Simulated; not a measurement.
We consider chalcopyrite AgGaSe2, described by r²SCAN+rVV10 (PAW).

Settings: plane-wave cutoff 560 eV, 8×8×8 k mesh, Fermi–Dirac smearing 0.01 eV, no spin polarisation, scalar-relativistic PAW data made under PBE.

A third-order Birch–Murnaghan fit to the energies gives V0 = 24.471 Å³/atom, B0 = 60.6 GPa, B′ = 4.6.

```
V (Å³/atom)  P (GPa)
-----------  -------
23.492           ___
23.982           ___
24.471         0.000
24.961           ___
25.450        -2.170
```

Question: Estimate the withheld pressures from this fit; the answers are the runs' own values.

Answer: 
- 23.492, P (GPa): 2.720
- 23.982, P (GPa): 1.286
- 24.961, P (GPa): -1.148

The formula P = (3/2) B0 (x^(7/3) − x^(5/3)) [1 + (3/4)(B′ − 4)(x^(2/3) − 1)] with x = V0/V meets the computed pressures within 0.01 GPa when these rounded values are put in.

Shape and atoms are relaxed at each volume.

Note: the bulk modulus comes from volumes at which shape and atoms were relaxed.
